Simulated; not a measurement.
# What each rung costs, and what it gives

The pair of C₂H₄ (SMILES C=C, atoms 1–6) and CH₃Cl (SMILES CCl, atoms 7–11), both closed shells, in one local arrangement (a lower one may exist), relaxed at PBE0-D4/def2-TZVP:

```
11
angstrom
C 0.5519 0.3338 -1.9538
C -0.4852 -0.3610 -1.5133
H 1.5170 -0.1308 -2.1261
H 0.4780 1.3951 -2.1662
H -1.4508 0.1010 -1.3394
H -0.4139 -1.4217 -1.2991
C 0.0828 0.1014 2.0881
Cl -1.3733 -0.9079 1.9856
H 0.4220 0.3130 1.0764
H 0.8433 -0.4454 2.6407
H -0.1718 1.0224 2.6073
```

Interaction energies are counterpoise-corrected; the time is that of the whole pair.

Computed with an electronic-structure code (basis: as named in each row); correlated methods freeze the cores. B3LYP uses VWN-RPA correlation. Extrapolation: Hartree–Fock as exp(−7.88 √X), correlation as X^−2.97.

Times are rough, for one single point on 4 threads of a shared host (AMD EPYC 7R43).

The estimate by CCSD(T) at an estimated basis limit (MP2 extrapolated from triple and quadruple zeta, plus CCSD(T) − MP2 in triple zeta) is -0.072 eV.

```json
{"method": "HF", "basis": "STO-3G", "time (s)": "under 1", "interaction energy (eV)": "0.019", "method less estimate": "0.090"}
{"method": "PBE-D4", "basis": "STO-3G", "time (s)": "under 1", "interaction energy (eV)": "-0.059", "method less estimate": "0.013"}
{"method": "SPW92", "basis": "def2-SVP", "time (s)": "under 1", "interaction energy (eV)": "-0.101", "method less estimate": "-0.030"}
{"method": "B3LYP-D4", "basis": "6-31G", "time (s)": "under 1", "interaction energy (eV)": "-0.082", "method less estimate": "-0.010"}
{"method": "PBE-D4", "basis": "def2-SVP", "time (s)": "under 1", "interaction energy (eV)": "-0.079", "method less estimate": "-0.007"}
{"method": "PBE0-D4", "basis": "def2-SVP", "time (s)": "under 1", "interaction energy (eV)": "-0.075", "method less estimate": "-0.004"}
{"method": "PBE-D4", "basis": "def2-TZVPPD", "time (s)": "2", "interaction energy (eV)": "-0.083", "method less estimate": "-0.012"}
{"method": "BLYP-D4", "basis": "def2-TZVPPD", "time (s)": "2", "interaction energy (eV)": "-0.066", "method less estimate": "0.005"}
{"method": "revPBE-D4", "basis": "def2-TZVPPD", "time (s)": "3", "interaction energy (eV)": "-0.071", "method less estimate": "0.000"}
{"method": "wB97M-V", "basis": "def2-SVP", "time (s)": "3", "interaction energy (eV)": "-0.062", "method less estimate": "0.010"}
{"method": "CCSD(T)", "basis": "def2-SVP", "time (s)": "3", "interaction energy (eV)": "-0.015", "method less estimate": "0.056"}
{"method": "PBE0-D4", "basis": "def2-TZVPPD", "time (s)": "3", "interaction energy (eV)": "-0.079", "method less estimate": "-0.008"}
{"method": "B3LYP-D4", "basis": "def2-TZVPPD", "time (s)": "3", "interaction energy (eV)": "-0.072", "method less estimate": "-0.001"}
{"method": "r2SCAN-D4", "basis": "def2-TZVPPD", "time (s)": "4", "interaction energy (eV)": "-0.071", "method less estimate": "0.001"}
{"method": "HSE06-D4", "basis": "def2-TZVPPD", "time (s)": "4", "interaction energy (eV)": "-0.079", "method less estimate": "-0.008"}
{"method": "B2PLYP", "basis": "def2-TZVPPD", "time (s)": "6", "interaction energy (eV)": "-0.030", "method less estimate": "0.042"}
{"method": "wB97X-V", "basis": "def2-TZVPPD", "time (s)": "8", "interaction energy (eV)": "-0.072", "method less estimate": "-0.001"}
{"method": "wB97M-V", "basis": "def2-TZVPPD", "time (s)": "8", "interaction energy (eV)": "-0.071", "method less estimate": "0.000"}
{"method": "B97M-V", "basis": "def2-TZVPPD", "time (s)": "8", "interaction energy (eV)": "-0.072", "method less estimate": "0.000"}
{"method": "MP2", "basis": "def2-QZVPPD", "time (s)": "29", "interaction energy (eV)": "-0.077", "method less estimate": "-0.006"}
{"method": "CCSD(T)", "basis": "def2-TZVPPD", "time (s)": "160", "interaction energy (eV)": "-0.061", "method less estimate": "0.010"}
```

T1 diagnostic: at most 0.011.
